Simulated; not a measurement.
Pulling on the O1–H2 bond in H2O (SMILES O) (multiplicity 1 held, fragments rigid). Energies count from the point at 0.963 Å.
Geometry at that point (charge 0, multiplicity 1):
```json
[
 {"atom": "O", "x (Å)": "-0.0006", "y (Å)": "0.1169", "z (Å)": "0.0000"},
 {"atom": "H", "x (Å)": "-0.7628", "y (Å)": "-0.4711", "z (Å)": "0.0000"},
 {"atom": "H", "x (Å)": "0.7672", "y (Å)": "-0.4639", "z (Å)": "0.0000"}
]
```

R- and RO- levels are restricted; in cc, def2 and unpolarised 6-31G sets they are followed outwards from rest. U- levels take the lowest unrestricted solution at each point, which mixes spins at long bonds. Active spaces are followed from a long bond inwards. Curves can end on different states.

Frozen-core correlation.

Run with Gaussian orbitals. Values without a source in brackets are computed.

Energies in kJ/mol.

| R (Å) | U-MP2/cc-pVDZ | R-CCSD(T)/cc-pVDZ | R-CCSDT/cc-pVDZ | R-CCSDT(Q)/cc-pVDZ | CASSCF(2,2)/cc-pVDZ | FIC-MRCISD+Q on CASSCF(2,2)/cc-pVDZ |
|---|---|---|---|---|---|---|
| 0.770 | 157 | 158 | 158 | 158 | 156 | 157 |
| 0.866 | 31 | 31 | 31 | 31 | 31 | 31 |
| 0.963 | 0 | 0 | 0 | 0 | 0 | 0 |
| 1.059 | 19 | 19 | 18 | 18 | 17 | 19 |
| 1.155 | 64 | 61 | 61 | 61 | 57 | 62 |
| 1.300 | 149 | 143 | 142 | 142 | 132 | 143 |
| 1.444 | 297 | 223 | 223 | 222 | ? | 224 |
| 1.685 | 425 | 333 | 333 | 331 | 297 | 332 |
| 1.925 | 465 | 402 | 404 | 401 | ? | 402 |
| 2.214 | 481 | 443 | 449 | 445 | ? | 445 |
| 2.599 | 486 | 454 | 471 | 468 | 407 | 467 |
| 3.081 | 488 | 447 | 479 | 476 | 413 | 475 |

Task: What belongs in the gaps?

Result: 
- 2.214, CASSCF(2,2)/cc-pVDZ: 389
- 1.444, CASSCF(2,2)/cc-pVDZ: 204
- 1.925, CASSCF(2,2)/cc-pVDZ: 354

Doubts at one or more of the structures used: a spin-contaminated determinant (U-MP2/cc-pVDZ); a restricted determinant that unrestricted orbitals would lower (R-CCSD(T)/cc-pVDZ, R-CCSDT/cc-pVDZ, R-CCSDT(Q)/cc-pVDZ); other coupled-cluster roots lie near (R-CCSD(T)/cc-pVDZ, R-CCSDT/cc-pVDZ, R-CCSDT(Q)/cc-pVDZ).
